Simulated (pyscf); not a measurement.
## Four-centre exchange: HO–B(OH)–OH + HF -> HO–B(OH)–OH + HF

Gas phase, singlet surface, charge 0. Bonds broken: O1–H9, H5–F8. Bonds formed: O1–H5, F8–H9. Structures and frequencies: ωB97X-D3(BJ)/def2-SVP in PySCF. MP2 and CC: frozen core, UHF for open shells. ΔMP2 is the change of the MP2 total energy from the triple- to the quadruple-zeta basis.

Transition state (Å):

```xyz
9

O      0.2837     0.8248     0.2883
B     -0.4859    -0.2555    -0.1506
O      0.0000    -1.5276    -0.1003
O     -1.7235     0.0053    -0.6389
H      0.4041     1.0046     1.4091
H      0.9049    -1.5810     0.2248
H     -2.1753    -0.7929    -0.9351
F     -0.2091     1.9764     1.9897
H     -0.2838     1.7304     0.7474
```

One imaginary mode, 2086i cm⁻¹; descent along it reached the two sides named, in the forms told below.

```json
[
 {"bond": "O1–H9", "change": "breaks", "reactant side (Å)": "0.963", "saddle": "1.163", "product side": "1.778"},
 {"bond": "H5–F8", "change": "breaks", "reactant side (Å)": "0.946", "saddle": "1.287", "product side": "3.0"},
 {"bond": "O1–H5", "change": "forms", "reactant side (Å)": "1.671", "saddle": "1.142", "product side": "0.962"},
 {"bond": "F8–H9", "change": "forms", "reactant side (Å)": "3.4", "saddle": "1.269", "product side": "0.936"}
]
```

Electronic energies relative to the separated reactants (eV):

| level | barrier | reaction energy | reverse barrier |
|---|---|---|---|
| ωB97X-D3(BJ)/def2-TZVP | 1.64 | 0.00 | 1.64 |
| PBE/def2-TZVP | 1.27 | 0.00 | 1.27 |
| r²SCAN/def2-TZVP | 1.42 | 0.00 | 1.42 |
| B3LYP-D3(BJ)/def2-TZVP | 1.55 | 0.00 | 1.55 |
| PBE0-D3(BJ)/def2-TZVP | 1.50 | 0.00 | 1.50 |
| M06-2X/def2-TZVP | 1.62 | 0.00 | 1.62 |
| ωB97M-D3(BJ)/def2-TZVP | 1.61 | 0.00 | 1.61 |
| HF/def2-TZVP | 2.47 | 0.00 | 2.47 |
| MP2/def2-QZVPP | 1.70 | 0.00 | 1.70 |
| CCSD/def2-TZVPP | 1.90 | 0.00 | 1.90 |
| CCSD(T)/def2-TZVPP | 1.77 | 0.00 | 1.77 |
| CCSD(T)/def2-TZVPP + ΔMP2(QZVPP) | 1.78 | 0.00 | 1.78 |

With CCSD(T)/def2-TZVPP + ΔMP2(QZVPP) energies and thermal terms (ideal gas, 1 atm, RRHO with modes under 100 cm⁻¹ raised to 100, one conformer, R ln 2 for chiral ones without a mode under 150 cm⁻¹), in eV:

```
T (K)   ΔH‡   ΔG‡    ΔH    ΔG
-----  ----  ----  ----  ----
298    1.68  2.06  0.00  0.00
600    1.66  2.46  0.00  0.00
900    1.66  2.85  0.00  0.00
1200   1.68  3.25  0.00  0.00
```

On the reactant side the descent ends in a bound adduct, 0.45 eV under the separated species and 2.09 eV under the saddle at ωB97X-D3(BJ)/def2-TZVP. The same reactants have a lower exit, to H₂O + HO–B(OH)–F (barrier +0.81 eV at ωB97M-D3(BJ)/def2-TZVP, against +1.61 eV here). This is the saddle that the search found; another between the same sides may lie lower. The CCSD(T) − MP2 part came from the unnamed code, without density fitting, on the same reference.
